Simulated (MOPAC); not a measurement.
MOPAC input (PM3):

```
PM3 PRECISE GNORM=0.05 LET XYZ UHF MS=0.5 GEO-OK AUX(PRECISION=9) THREADS=1
C2H4N

C    -0.04566875 1   -0.39730660 1    0.75842068 1
N    -0.06068296 1    0.82151507 1    0.08928388 1
C    -0.09709549 1   -0.43786549 1   -0.70192434 1
H     0.80979662 1    1.34633935 1    0.06235923 1
H    -1.03269690 1   -0.61561274 1   -1.21833865 1
H     0.71084104 1   -0.74816657 1    1.44822405 1
H     0.79342538 1   -0.72213289 1   -1.25620991 1
```

From the output:

```
                                                       MOPAC v23.2.5 Linux

          FINAL HEAT OF FORMATION =         65.98835 KCAL/MOL =     276.09524 KJ/MOL

          COSMO AREA              =         81.23 SQUARE ANGSTROMS
          COSMO VOLUME            =         63.62 CUBIC ANGSTROMS

          GRADIENT NORM           =          0.02534          =       0.00958 PER ATOM
          IONIZATION POTENTIAL    =          9.072181 EV
          ALPHA SOMO LUMO (EV)    =         -9.072  2.176
          BETA  SOMO LUMO (EV)    =        -10.217  0.593
          NO. OF ALPHA ELECTRONS  =          9
          NO. OF BETA  ELECTRONS  =          8
          MOLECULAR WEIGHT        =         42.0603         POINT GROUP:  C1

          MOLECULAR DIMENSIONS (Angstroms)

            Atom       Atom       Distance
            H     7    H     6     3.17351
            H     5    H     4     2.96613
            H     6    N     2     1.40629

          SCF CALCULATIONS        =         36

   ATOM   CHEMICAL          X               Y               Z
  NUMBER   SYMBOL      (ANGSTROMS)     (ANGSTROMS)     (ANGSTROMS)

     1       C          0.19454596  *  -0.40717309  *   0.71902098  *
     2       N         -0.05281543  *   0.84032886  *   0.10056614  *
     3       C         -0.09837940  *  -0.42967687  *  -0.70577452  *
     4       H          0.71241846  *   1.46306810  *  -0.01352939  *
     5       H         -1.08107643  *  -0.71801761  *  -1.10440265  *
     6       H          0.10177480  *  -0.86914019  *   1.68659932  *
     7       H          0.69411207  *  -0.67982612  *  -1.42538918  *

                             CARTESIAN COORDINATES

   1    C        0.194545957    -0.407173093     0.719020977
   2    N       -0.052815435     0.840328859     0.100566144
   3    C       -0.098379405    -0.429676867    -0.705774517
   4    H        0.712418463     1.463068102    -0.013529392
   5    H       -1.081076426    -0.718017608    -1.104402647
   6    H        0.101774795    -0.869140192     1.686599322
   7    H        0.694112074    -0.679826118    -1.425389176

           Empirical Formula: C2 H4 N  =     7 atoms

      MOLECULAR POINT GROUP   :   C1

          ALPHA EIGENVALUES
 -36.67656 -22.60290 -21.35919 -17.95322 -15.68543 -13.30426 -12.59564 -10.88691
  -9.07218   2.17625   2.69692   3.05557   3.84401   4.25171   4.84668   5.43486

           BETA EIGENVALUES
 -36.16775 -22.49972 -20.50160 -17.67509 -15.21030 -12.99695 -12.44478 -10.21731
   0.59338   2.52421   2.94240   3.52463   4.05164   4.35741   5.12199   5.87018

              NET ATOMIC CHARGES AND DIPOLE CONTRIBUTIONS

  ATOM NO.   TYPE          CHARGE      No. of ELECS.   s-Pop       p-Pop
    1          C          -0.279984        4.2800     1.27617     3.00381
    2          N          -0.013492        5.0135     1.52607     3.48743
    3          C          -0.114477        4.1145     1.16646     2.94802
    4          H           0.074293        0.9257     0.92571
    5          H           0.085447        0.9146     0.91455
    6          H           0.172276        0.8277     0.82772
    7          H           0.075937        0.9241     0.92406
 DIPOLE           X         Y         Z       TOTAL
 POINT-CHG.    -0.056    -0.010    -0.168     0.177
 HYBRID         0.896    -0.417    -0.186     1.005
 SUM            0.840    -0.428    -0.354     1.006

          ATOMIC ORBITAL ELECTRON POPULATIONS

     Atom    s        px        py        pz
    1  C   1.27617   1.04804   0.99051   0.96525
    2  N   1.52607   1.38915   0.99034   1.10794
    3  C   1.16646   1.02048   0.99540   0.93214
    4  H   0.92571
    5  H   0.91455
    6  H   0.82772
    7  H   0.92406

                    (SZ)    =    0.500000
                    (S**2)  =    0.765349

          ATOMIC ORBITAL SPIN POPULATIONS

    Atom   Total    s     px     py     pz
         Atomic
    1  C  1.0450  0.088  0.822  0.065  0.070
    2  N  0.0218  0.022  0.030 -0.007 -0.023
    3  C -0.1029 -0.010 -0.017 -0.025 -0.051
    4  H  0.0404  0.040
    5  H  0.0235  0.023
    6  H -0.0476 -0.048
    7  H  0.0198  0.020

 **********************
 *                    *
 * JOB ENDED NORMALLY *
 *                    *
 **********************

 == MOPAC DONE ==
```

The geometry given is a B3LYP-D3(BJ)/def2-TZVP minimum.
